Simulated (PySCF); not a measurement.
# One shape, several levels: CHCl3 (chloroform)

We compute a comparison of 6 runs (M06-2X/6-311+G**, M06-L/6-311+G**, PBE0/6-311+G**, SVWN5/6-311+G**, TPSS/6-311+G**, revPBE/6-311+G**) of CHCl3 (chloroform). 

Program for the calculation: PySCF 2.14.0.

## (1) The system as given

CHCl3: 5 atoms, total charge 0, spin state singlet. SMILES: `ClC(Cl)Cl`. The coordinates come from a PBE0-D4/def2-TZVP relaxation.

Bond lengths: Cl1–C2 1.759 Å, C2–Cl3 1.759 Å, C2–Cl4 1.759 Å, C2–H5 1.085 Å. Angles: Cl1–C2–Cl3 111.2°, Cl1–C2–Cl4 111.2°, Cl3–C2–Cl4 111.1°, Cl1–C2–H5 107.7°, Cl3–C2–H5 107.7°, Cl4–C2–H5 107.7°.

## (2) A single-point energy at M06-2X/6-311+G(d,p) (run 1)

Input file input.py:

```python
from pyscf import gto, dft

mol = gto.M(
    atom='''
Cl  -0.671480   0.393200   1.545220
C    0.050100   0.086910  -0.029470
Cl   1.233860  -1.211460   0.056410
Cl  -1.182490  -0.256800  -1.236530
H    0.570000   0.988150  -0.335650
''',
    charge=0,
    max_memory=1860,
    verbose=3,
    spin=0,
    basis='6-311+g**',
)

calc0 = dft.RKS(mol, xc='m06-2x')
calc0.grids.level = 5
calc0.conv_tol = 1e-10
calc0.kernel()
if not calc0.converged:
    calc0 = calc0.newton().run(calc0.mo_coeff, calc0.mo_occ)

etot = calc0.e_tot
print('Final energy', etot)
```

Run with:

```console
OMP_NUM_THREADS=1 python input.py
```

The log of the run:

```text
converged SCF energy = -1419.27481214875
Final energy -1419.2748121487466
```

It took 38 s on 1 thread of Intel Xeon at 2.70GHz, shared host; peak memory 0.67 GiB.

## (3) A single-point energy at M06-L/6-311+G(d,p) (run 2)

Input file job.py:

```python
from pyscf import gto, dft

mol = gto.M(
    atom='''
Cl  -0.671480   0.393200   1.545220
C    0.050100   0.086910  -0.029470
Cl   1.233860  -1.211460   0.056410
Cl  -1.182490  -0.256800  -1.236530
H    0.570000   0.988150  -0.335650
''',
    basis='6-311+g**',
    max_memory=1860,
    verbose=3,
    spin=0,
    charge=0,
)

mf = dft.RKS(mol, xc='m06-l')
mf.grids.level = 5
mf.conv_tol = 1e-10
mf.kernel()
if not mf.converged:
    mf = mf.newton().run(mf.mo_coeff, mf.mo_occ)

e_final = mf.e_tot
print('E(%s) = %.9f' % ('M06-L', e_final))
```

Run with:

```console
OMP_NUM_THREADS=1 python job.py
```

The log of the run:

```text
converged SCF energy = -1419.3049751935
E(M06-L) = -1419.304975193
```

Run time: 38 s. Hardware: 1 thread of Intel Xeon at 2.70GHz, shared host; peak memory 0.67 GiB.

Runs 3 to 4 aren't shown in full; the table further down has their settings and results.

## (4) The energy at TPSS/6-311+G(d,p) (run 5)

Input file job.py:

```python
from pyscf import gto, dft

molecule = gto.M(
    atom='''
Cl      -0.671480       0.393200       1.545220
C        0.050100       0.086910      -0.029470
Cl       1.233860      -1.211460       0.056410
Cl      -1.182490      -0.256800      -1.236530
H        0.570000       0.988150      -0.335650
''',
    max_memory=1860,
    verbose=3,
    basis='6-311+g**',
    spin=0,
)

mf = dft.RKS(molecule, xc='tpss')
mf.conv_tol = 1e-10
mf.grids.level = 5
mf.kernel()
if not mf.converged:
    mf = mf.newton().run(mf.mo_coeff, mf.mo_occ)

e_tot = mf.e_tot
print(f'total energy: {e_tot:.8f} hartree')
```

Run with:

```console
OMP_NUM_THREADS=1 python job.py
```

The log of the run:

```text
converged SCF energy = -1419.40419218317
total energy: -1419.40419218 hartree
```

Wall time 35 s (1 thread of Intel Xeon at 2.70GHz, shared host); peak memory 0.67 GiB.

## (5) The energy at revPBE/6-311+G(d,p) (run 6)

Input file run.py:

```python
from pyscf import gto, dft

mol = gto.M(
    atom=[
    ('Cl', (-0.671480, 0.393200, 1.545220)),
    ('C', (0.050100, 0.086910, -0.029470)),
    ('Cl', (1.233860, -1.211460, 0.056410)),
    ('Cl', (-1.182490, -0.256800, -1.236530)),
    ('H', (0.570000, 0.988150, -0.335650)),
],
    verbose=4,
    max_memory=1860,
    basis='6-311+g**',
    spin=0,
)

ks = dft.RKS(mol, xc='revpbe')
ks.grids.level = 5
ks.conv_tol = 1e-10
ks.kernel()
if not ks.converged:
    ks = ks.newton().run(ks.mo_coeff, ks.mo_occ)

e_final = ks.e_tot
print('E(%s) = %.9f' % ('REVPBE', e_final))
```

Run with:

```console
OMP_NUM_THREADS=1 python run.py
```

The log of the run:

```text
PySCF version 2.14.0

[... 75 lines left out ...]
converged SCF energy = -1419.07362075309
E(REVPBE) = -1419.073620753
```

It took 21 s on 1 thread of Intel Xeon at 2.70GHz, shared host; peak memory 0.65 GiB.

## (6) All runs side by side

```tsv
run	level	energy (Eh)	dipole moment (D)	HOMO energy (eV)	LUMO energy (eV)	wall time
1	M06-2X/6-311+G**	-1419.274812	1.22	-10.35	-0.11	38 s
2	M06-L/6-311+G**	-1419.304975	1.12	-7.80	-1.74	38 s
3	PBE0/6-311+G**	-1418.836215	1.19	-8.98	-1.01	23 s
4	SVWN5/6-311+G**	-1414.556792	1.15	-7.68	-2.21	11 s
5	TPSS/6-311+G**	-1419.404192	1.16	-7.66	-1.91	35 s
6	revPBE/6-311+G**	-1419.073621	1.13	-7.50	-1.97	21 s
```

## (7) What came out

| quantity | value |
| --- | --- |
| run 6: total energy | -1419.07362 Eh |
| run 6: dipole moment | 1.13 D |
| run 6: HOMO energy | -7.50 eV |
| run 6: LUMO energy | -1.97 eV |
| run 6: HOMO–LUMO gap | 5.53 eV |

In words: The dipole moment (its size) runs from 1.12 D (M06-L/6-311+G**) to 1.22 D (M06-2X/6-311+G**). The HOMO–LUMO gap runs from 5.47 eV (SVWN5/6-311+G**) to 10.23 eV (M06-2X/6-311+G**). Totals of different functionals can't be ranked against each other. All runs together took 2.8 min, the longest 38 s.
